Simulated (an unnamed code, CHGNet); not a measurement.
Elastic constant C11 (GPa) of 25 elemental metals, computed with the machine-learned potential CHGNet 0.3.0 (trained on PBE and PBE+U data) and with PBE in the unnamed code (PAW). The set holds measured phases with no doubt noted on the run or the magnetic state but for the caveats below. 5 more of the class have both values but aren't in it, for one of these reasons: built or high-temperature cells, doubts on the run or the magnetic state, unlike cells, values of zero, layered or molecular crystals. Solids without a value at one level (not run, failed, or a magnetic order lost), or held back for tests, aren't counted.

All rows, in order of the shift (worked out from unrounded values):

```
solid       CHGNet 0.3.0   PBE  shift (%)
----------  ------------  ----  ---------
bcc Rb              13.5  3.07        -77
bcc K               9.39  3.97        -58
bcc Ba              21.8  11.9        -46
fcc Sr              17.3  14.7      -14.8
fcc Cu               204   178      -12.9
bcc Li              15.2  15.5       +2.3
fcc Ni               275   283       +3.0
fcc Pt               263   306      +16.1
fcc Pd               171   199      +16.5
hcp Mg              52.2  64.3        +23
hcp Hf               135   180        +34
hcp Tl              21.9  29.2        +34
fcc Ir               424   584        +38
fcc Ca              16.3  22.4        +38
fcc Ag              74.8   111        +48
hcp Y               50.9  77.0        +51
fcc Au               103   157        +53
hcp Zr              93.3   143        +54
hcp Lu              59.2  91.3        +54
fcc Rh               265   412        +55
α-phase Ga          47.7  75.5        +58
hcp Os               444   731        +64
fcc Pb              27.7  47.1        +70
fcc Al              60.5   105        +73
hcp Zn              95.7   177        +85
```

The shift from CHGNet 0.3.0 to PBE has a median of +38 %, and eight in ten lie between -33 % and +68 %; PBE is the larger in 20 of 25. Each level is at its own cell, so the shift holds the change of volume too.

The unnamed code's runs of these crystals have no spin polarisation, but for fcc Ni.

Density-functional runs with spin start from parallel moments for fcc Ni.

Spin–orbit coupling is left out, also for the solids with elements from indium on (fcc Pt, hcp Os, bcc Ba, hcp Tl, fcc Ir, hcp Hf, fcc Pb, hcp Lu, fcc Au); its size isn't shown.

Each level is taken at its own relaxed cell. The unnamed code's density-functional and Hartree–Fock values are scalar-relativistic unless marked +SOC, with PAW data made under PBE.

The unnamed code is a quantum-chemistry and plane-wave program.
